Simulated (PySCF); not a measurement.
PySCF input for Al(Cl)3 anion (AlCl3), SMILES [Cl][Al]([Cl])[Cl] (connectivity only; charge and spin as stated), charge -1, multiplicity 2, M06-2X/def2-TZVPD. Geometry: PBE0-D3(BJ)/def2-SVPD. The spin state was assumed, not searched. The isomer is the one that the SMILES or the coordinates give; other isomers of the formula were not compared.

```python
import numpy as np
from pyscf import gto, scf, dft, lo
from pyscf.data import radii
from pyscf.prop.polarizability import uks as pol

mol = gto.M(
    atom='''
    Al   -0.00000000    0.00000000    0.64180444
    Cl    1.78850908   -1.03259620   -0.16359721
    Cl   -1.78850907   -1.03259620   -0.16359721
    Cl   -0.00000000    2.06519240   -0.16359721
    ''',
    basis='def2-TZVPD',
    charge=-1,
    spin=1,
    max_memory=1600,
    verbose=4,
)
mf = dft.UKS(mol, xc='m06-2x').density_fit(auxbasis='def2-universal-jkfit')
mf.grids.level = 4
mf.conv_tol = 1e-10
mf.max_cycle = 100
mf.kernel()
fine, coarse = mf.grids, dft.Grids(mol).set(level=1).build(with_non0tab=True)
for _ in range(3):  # follow internal instabilities
    mf.grids = coarse
    mo, _, stable, _ = mf.stability(return_status=True, nroots=4)
    mf.grids = fine
    if stable:
        break
    mf.kernel(mf.make_rdm1(mo, mf.mo_occ))
mf.analyze()

# [left out here: the lines that compute and print the populations, bond orders and multipoles]
```

Program output:

```
PySCF version 2.14.0

[INPUT] verbose = 4
[INPUT] num. atoms = 4
[INPUT] num. electrons = 65
[INPUT] charge = -1
[INPUT] spin (= nelec alpha-beta = 2S) = 1
[INPUT] symmetry False subgroup None
[INPUT] Mole.unit = angstrom
[INPUT] Symbol           X                Y                Z      unit          X                Y                Z       unit  Magmom
[INPUT]  1 Al     0.000000000000   0.000000000000   0.641804440000 AA    0.000000000000   0.000000000000   1.212834617130 Bohr   0.0
[INPUT]  2 Cl     1.788509080000  -1.032596200000  -0.163597210000 AA    3.379792332498  -1.951324015267  -0.309153921643 Bohr   0.0
[INPUT]  3 Cl    -1.788509070000  -1.032596200000  -0.163597210000 AA   -3.379792313601  -1.951324015267  -0.309153921643 Bohr   0.0
[INPUT]  4 Cl     0.000000000000   2.065192400000  -0.163597210000 AA    0.000000000000   3.902648030533  -0.309153921643 Bohr   0.0

nuclear repulsion = 286.536734667184
number of shells = 63
number of NR pGTOs = 285
number of NR cGTOs = 181
basis = def2-TZVPD
ecp = {}


[settings echo left out]
init E= -1623.2083389972
  alpha nocc = 33  HOMO = -0.147025460047885  LUMO = 0.00124185094709512
  beta  nocc = 32  HOMO = -0.399998811662546  LUMO = -0.147025460047889

WARN: HOMO -0.147025460047885 >= LUMO -0.147025460047889

cycle= 1 E= -1623.23124312657  delta_E= -0.0229  |g|= 0.287  |ddm|= 1.31
  alpha nocc = 33  HOMO = -0.0532179652531326  LUMO = 0.138503570190728
  beta  nocc = 32  HOMO = -0.142951168615658  LUMO = 0.0476582756610462
  HOMO = -0.0532179652531  LUMO = 0.047658275661  gap/eV = 2.74498
cycle= 2 E= -1623.25745623186  delta_E= -0.0262  |g|= 0.262  |ddm|= 0.68
  alpha nocc = 33  HOMO = -0.0509999612181709  LUMO = 0.131876255905453
  beta  nocc = 32  HOMO = -0.190680639895927  LUMO = 0.0735666662445666
  HOMO = -0.0509999612182  LUMO = 0.0735666662446  gap/eV = 3.38963
cycle= 3 E= -1623.28959735775  delta_E= -0.0321  |g|= 0.0249  |ddm|= 0.264
  alpha nocc = 33  HOMO = -0.0615312931296401  LUMO = 0.125300712713977
[...]
spin_pop of  2 Cl 4f+1      0.00000
spin_pop of  2 Cl 4f+2      0.00001
spin_pop of  2 Cl 4f+3      0.00000
spin_pop of  3 Cl 1s       -0.00000
spin_pop of  3 Cl 2s        0.00000
spin_pop of  3 Cl 3s        0.00292
spin_pop of  3 Cl 4s        0.00050
spin_pop of  3 Cl 5s        0.00104
spin_pop of  3 Cl 6s        0.00059
spin_pop of  3 Cl 2px      -0.00000
spin_pop of  3 Cl 2py       0.00000
spin_pop of  3 Cl 2pz       0.00000
spin_pop of  3 Cl 3px      -0.00211
spin_pop of  3 Cl 3py       0.01320
spin_pop of  3 Cl 3pz       0.03262
spin_pop of  3 Cl 4px      -0.00007
spin_pop of  3 Cl 4py      -0.00004
spin_pop of  3 Cl 4pz       0.00214
spin_pop of  3 Cl 5px       0.00001
spin_pop of  3 Cl 5py       0.00017
spin_pop of  3 Cl 5pz       0.00003
spin_pop of  3 Cl 6px       0.00002
spin_pop of  3 Cl 6py       0.00009
spin_pop of  3 Cl 6pz       0.00014
spin_pop of  3 Cl 7px       0.00001
spin_pop of  3 Cl 7py       0.00004
spin_pop of  3 Cl 7pz       0.00005
spin_pop of  3 Cl 3dxy      0.00005
spin_pop of  3 Cl 3dyz     -0.00020
spin_pop of  3 Cl 3dz^2     0.00015
spin_pop of  3 Cl 3dxz      0.00002
spin_pop of  3 Cl 3dx2-y2   -0.00007
spin_pop of  3 Cl 4dxy      0.00000
spin_pop of  3 Cl 4dyz      0.00012
spin_pop of  3 Cl 4dz^2     0.00004
spin_pop of  3 Cl 4dxz     -0.00000
spin_pop of  3 Cl 4dx2-y2    0.00002
spin_pop of  3 Cl 5dxy     -0.00001
spin_pop of  3 Cl 5dyz     -0.00001
spin_pop of  3 Cl 5dz^2     0.00015
spin_pop of  3 Cl 5dxz     -0.00000
spin_pop of  3 Cl 5dx2-y2    0.00003
spin_pop of  3 Cl 4f-3     -0.00000
spin_pop of  3 Cl 4f-2      0.00000
spin_pop of  3 Cl 4f-1      0.00000
spin_pop of  3 Cl 4f+0      0.00001
spin_pop of  3 Cl 4f+1     -0.00000
spin_pop of  3 Cl 4f+2      0.00002
spin_pop of  3 Cl 4f+3      0.00000
 ** Mulliken Spin Density (per atom)  **
spin density of  0 Al =      0.84497
spin density of  1 Cl =      0.05167
spin density of  2 Cl =      0.05167
spin density of  3 Cl =      0.05168
 ** Mulliken pop alpha/beta on meta-lowdin orthogonal AOs **
 ** Mulliken pop       alpha | beta **
pop of  0 Al 1s        0.99999 | 0.99998
pop of  0 Al 2s        0.99983 | 0.99963
pop of  0 Al 3s        0.73015 | 0.29819
pop of  0 Al 4s        0.01091 | 0.00298
pop of  0 Al 5s        0.00113 | 0.00010
pop of  0 Al 6s        0.00363 | 0.00009
pop of  0 Al 2px       0.99994 | 0.99994
pop of  0 Al 2py       0.99994 | 0.99994
pop of  0 Al 2pz       0.99995 | 0.99994
pop of  0 Al 3px       0.20684 | 0.20401
pop of  0 Al 3py       0.20684 | 0.20401
pop of  0 Al 3pz       0.50332 | 0.11891
pop of  0 Al 4px       0.00439 | 0.00403
pop of  0 Al 4py       0.00439 | 0.00403
pop of  0 Al 4pz       0.00094 | 0.00109
pop of  0 Al 5px       0.00051 | 0.00038
pop of  0 Al 5py       0.00050 | 0.00038
pop of  0 Al 5pz       0.00026 | 0.00017
pop of  0 Al 6px       0.00011 | 0.00012
pop of  0 Al 6py       0.00011 | 0.00012
pop of  0 Al 6pz       0.00005 | 0.00004
pop of  0 Al 3dxy      0.00425 | 0.00437
pop of  0 Al 3dyz      0.00334 | 0.00358
pop of  0 Al 3dz^2     0.01156 | 0.00213
pop of  0 Al 3dxz      0.00334 | 0.00358
pop of  0 Al 3dx2-y2    0.00425 | 0.00437
pop of  0 Al 4dxy      0.00032 | 0.00034
pop of  0 Al 4dyz      0.00010 | 0.00014
pop of  0 Al 4dz^2     0.00007 | 0.00007
pop of  0 Al 4dxz      0.00010 | 0.00014
pop of  0 Al 4dx2-y2    0.00032 | 0.00034
pop of  0 Al 5dxy      0.00080 | 0.00064
pop of  0 Al 5dyz      0.00033 | 0.00037
pop of  0 Al 5dz^2     0.00095 | 0.00034
pop of  0 Al 5dxz      0.00033 | 0.00037
pop of  0 Al 5dx2-y2    0.00080 | 0.00064
pop of  0 Al 4f-3      0.00052 | 0.00060
pop of  0 Al 4f-2      0.00008 | 0.00010
pop of  0 Al 4f-1      0.00035 | 0.00032
pop of  0 Al 4f+0      0.00037 | 0.00048
pop of  0 Al 4f+1      0.00035 | 0.00032
pop of  0 Al 4f+2      0.00008 | 0.00010
pop of  0 Al 4f+3      0.00075 | 0.00069
pop of  1 Cl 1s        0.99999 | 0.99999
pop of  1 Cl 2s        0.99988 | 0.99988
pop of  1 Cl 3s        0.92949 | 0.92657
pop of  1 Cl 4s        0.00159 | 0.00108
pop of  1 Cl 5s        0.00156 | 0.00052
pop of  1 Cl 6s        0.00081 | 0.00022
pop of  1 Cl 2px       0.99999 | 0.99999
pop of  1 Cl 2py       0.99999 | 0.99999
pop of  1 Cl 2pz       0.99999 | 0.99999
pop of  1 Cl 3px       0.90370 | 0.89433
pop of  1 Cl 3py       0.94685 | 0.94514
pop of  1 Cl 3pz       0.96791 | 0.93529
pop of  1 Cl 4px       0.00065 | 0.00069
pop of  1 Cl 4py       0.00102 | 0.00108
pop of  1 Cl 4pz       0.00296 | 0.00082
pop of  1 Cl 5px       0.00028 | 0.00015
pop of  1 Cl 5py       0.00017 | 0.00011
pop of  1 Cl 5pz       0.00010 | 0.00008
pop of  1 Cl 6px       0.00017 | 0.00009
pop of  1 Cl 6py       0.00017 | 0.00013
pop of  1 Cl 6pz       0.00024 | 0.00010
pop of  1 Cl 7px       0.00008 | 0.00005
pop of  1 Cl 7py       0.00007 | 0.00005
pop of  1 Cl 7pz       0.00008 | 0.00003
pop of  1 Cl 3dxy      0.00159 | 0.00164
pop of  1 Cl 3dyz      0.00047 | 0.00051
pop of  1 Cl 3dz^2     0.00068 | 0.00053
pop of  1 Cl 3dxz      0.00109 | 0.00124
pop of  1 Cl 3dx2-y2    0.00095 | 0.00093
pop of  1 Cl 4dxy      0.00015 | 0.00014
pop of  1 Cl 4dyz      0.00009 | 0.00007
pop of  1 Cl 4dz^2     0.00014 | 0.00010
pop of  1 Cl 4dxz      0.00018 | 0.00009
pop of  1 Cl 4dx2-y2    0.00016 | 0.00015
pop of  1 Cl 5dxy      0.00012 | 0.00010
pop of  1 Cl 5dyz      0.00005 | 0.00006
pop of  1 Cl 5dz^2     0.00022 | 0.00007
pop of  1 Cl 5dxz      0.00008 | 0.00009
pop of  1 Cl 5dx2-y2    0.00013 | 0.00013
pop of  1 Cl 4f-3      0.00013 | 0.00013
pop of  1 Cl 4f-2      0.00011 | 0.00009
pop of  1 Cl 4f-1      0.00002 | 0.00002
pop of  1 Cl 4f+0      0.00006 | 0.00005
pop of  1 Cl 4f+1      0.00005 | 0.00005
pop of  1 Cl 4f+2      0.00005 | 0.00005
pop of  1 Cl 4f+3      0.00006 | 0.00006
pop of  2 Cl 1s        0.99999 | 0.99999
pop of  2 Cl 2s        0.99988 | 0.99988
pop of  2 Cl 3s        0.92949 | 0.92657
pop of  2 Cl 4s        0.00159 | 0.00108
pop of  2 Cl 5s        0.00156 | 0.00052
pop of  2 Cl 6s        0.00081 | 0.00022
pop of  2 Cl 2px       0.99999 | 0.99999
pop of  2 Cl 2py       0.99999 | 0.99999
pop of  2 Cl 2pz       0.99999 | 0.99999
pop of  2 Cl 3px       0.90370 | 0.89433
pop of  2 Cl 3py       0.94685 | 0.94514
pop of  2 Cl 3pz       0.96791 | 0.93529
pop of  2 Cl 4px       0.00065 | 0.00069
pop of  2 Cl 4py       0.00102 | 0.00108
pop of  2 Cl 4pz       0.00296 | 0.00082
pop of  2 Cl 5px       0.00028 | 0.00015
pop of  2 Cl 5py       0.00017 | 0.00011
pop of  2 Cl 5pz       0.00010 | 0.00008
pop of  2 Cl 6px       0.00017 | 0.00009
pop of  2 Cl 6py       0.00017 | 0.00013
pop of  2 Cl 6pz       0.00024 | 0.00010
pop of  2 Cl 7px       0.00008 | 0.00005
pop of  2 Cl 7py       0.00007 | 0.00005
pop of  2 Cl 7pz       0.00008 | 0.00003
pop of  2 Cl 3dxy      0.00159 | 0.00164
pop of  2 Cl 3dyz      0.00047 | 0.00051
pop of  2 Cl 3dz^2     0.00068 | 0.00053
pop of  2 Cl 3dxz      0.00109 | 0.00124
pop of  2 Cl 3dx2-y2    0.00095 | 0.00093
pop of  2 Cl 4dxy      0.00015 | 0.00014
pop of  2 Cl 4dyz      0.00009 | 0.00007
pop of  2 Cl 4dz^2     0.00014 | 0.00010
pop of  2 Cl 4dxz      0.00018 | 0.00009
pop of  2 Cl 4dx2-y2    0.00016 | 0.00015
pop of  2 Cl 5dxy      0.00012 | 0.00010
pop of  2 Cl 5dyz      0.00005 | 0.00006
pop of  2 Cl 5dz^2     0.00022 | 0.00007
pop of  2 Cl 5dxz      0.00008 | 0.00009
pop of  2 Cl 5dx2-y2    0.00013 | 0.00013
pop of  2 Cl 4f-3      0.00013 | 0.00013
pop of  2 Cl 4f-2      0.00011 | 0.00009
pop of  2 Cl 4f-1      0.00002 | 0.00002
pop of  2 Cl 4f+0      0.00006 | 0.00005
pop of  2 Cl 4f+1      0.00005 | 0.00005
pop of  2 Cl 4f+2      0.00005 | 0.00005
pop of  2 Cl 4f+3      0.00006 | 0.00006
pop of  3 Cl 1s        0.99999 | 0.99999
pop of  3 Cl 2s        0.99988 | 0.99988
pop of  3 Cl 3s        0.92949 | 0.92657
pop of  3 Cl 4s        0.00159 | 0.00108
pop of  3 Cl 5s        0.00156 | 0.00052
pop of  3 Cl 6s        0.00081 | 0.00022
pop of  3 Cl 2px       0.99999 | 0.99999
pop of  3 Cl 2py       0.99999 | 0.99999
pop of  3 Cl 2pz       0.99999 | 0.99999
pop of  3 Cl 3px       0.96842 | 0.97054
pop of  3 Cl 3py       0.88212 | 0.86892
pop of  3 Cl 3pz       0.96791 | 0.93528
pop of  3 Cl 4px       0.00121 | 0.00128
pop of  3 Cl 4py       0.00046 | 0.00050
pop of  3 Cl 4pz       0.00296 | 0.00082
pop of  3 Cl 5px       0.00011 | 0.00009
pop of  3 Cl 5py       0.00034 | 0.00017
pop of  3 Cl 5pz       0.00010 | 0.00008
pop of  3 Cl 6px       0.00016 | 0.00014
pop of  3 Cl 6py       0.00017 | 0.00008
pop of  3 Cl 6pz       0.00024 | 0.00010
pop of  3 Cl 7px       0.00006 | 0.00005
pop of  3 Cl 7py       0.00008 | 0.00004
pop of  3 Cl 7pz       0.00008 | 0.00003
pop of  3 Cl 3dxy      0.00064 | 0.00058
pop of  3 Cl 3dyz      0.00140 | 0.00161
pop of  3 Cl 3dz^2     0.00068 | 0.00053
pop of  3 Cl 3dxz      0.00016 | 0.00014
pop of  3 Cl 3dx2-y2    0.00191 | 0.00199
pop of  3 Cl 4dxy      0.00016 | 0.00016
pop of  3 Cl 4dyz      0.00022 | 0.00010
pop of  3 Cl 4dz^2     0.00014 | 0.00010
pop of  3 Cl 4dxz      0.00005 | 0.00006
pop of  3 Cl 4dx2-y2    0.00015 | 0.00013
pop of  3 Cl 5dxy      0.00013 | 0.00014
pop of  3 Cl 5dyz      0.00010 | 0.00011
pop of  3 Cl 5dz^2     0.00022 | 0.00007
pop of  3 Cl 5dxz      0.00003 | 0.00004
pop of  3 Cl 5dx2-y2    0.00012 | 0.00009
pop of  3 Cl 4f-3      0.00013 | 0.00013
pop of  3 Cl 4f-2      0.00003 | 0.00002
pop of  3 Cl 4f-1      0.00006 | 0.00006
pop of  3 Cl 4f+0      0.00006 | 0.00005
pop of  3 Cl 4f+1      0.00000 | 0.00000
pop of  3 Cl 4f+2      0.00013 | 0.00011
pop of  3 Cl 4f+3      0.00006 | 0.00006
In total            33.00000 | 32.00000
 [note: PySCF takes these on meta-Lowdin orbitals]
 ** Mulliken atomic charges   ( Nelec_alpha | Nelec_beta ) **
charge of  0Al =      0.43074  (     6.70712      5.86215 )
charge of  1Cl =     -0.47691  (     8.76429      8.71262 )
charge of  2Cl =     -0.47691  (     8.76429      8.71262 )
charge of  3Cl =     -0.47691  (     8.76430      8.71262 )

WARN: System has nonzero charge -1; the dipole moment is origin-dependent.
Location of origin: [0. 0. 0.]

Dipole moment(X, Y, Z, Debye): -0.00000, -0.00010,  0.13878
Mulliken charges [ 0.1096 -0.3699 -0.3699 -0.3698] spin [0.9281 0.0239 0.0239 0.024 ]
lowdin charges [-0.8486 -0.0505 -0.0505 -0.0505] spin [0.6563 0.1146 0.1146 0.1146]
meta_lowdin charges [ 0.4307 -0.4769 -0.4769 -0.4769] spin [0.845  0.0517 0.0517 0.0517]
bond order Al1-Cl2: Mayer 0.863, Wiberg (Lowdin) 1.903
bond order Al1-Cl3: Mayer 0.863, Wiberg (Lowdin) 1.903
bond order Cl2-Cl3: Mayer 0.010, Wiberg (Lowdin) 0.240
bond order Al1-Cl4: Mayer 0.864, Wiberg (Lowdin) 1.903
bond order Cl2-Cl4: Mayer 0.010, Wiberg (Lowdin) 0.240
bond order Cl3-Cl4: Mayer 0.010, Wiberg (Lowdin) 0.240
dipole / D [-0.000e+00 -1.000e-04  1.388e-01] traceless quadrupole (Buckingham) / D A [[-4.8432e+00  0.0000e+00  0.0000e+00]
 [ 0.0000e+00 -4.8443e+00  1.0000e-04]
 [ 0.0000e+00  1.0000e-04  9.6875e+00]]
ESP charges [-0.0165 -0.3293 -0.3293 -0.3248]
Isotropic polarizability 94.5446316962
Polarizability anisotropy 9.05656837103
```

The calculation finished and met its thresholds.
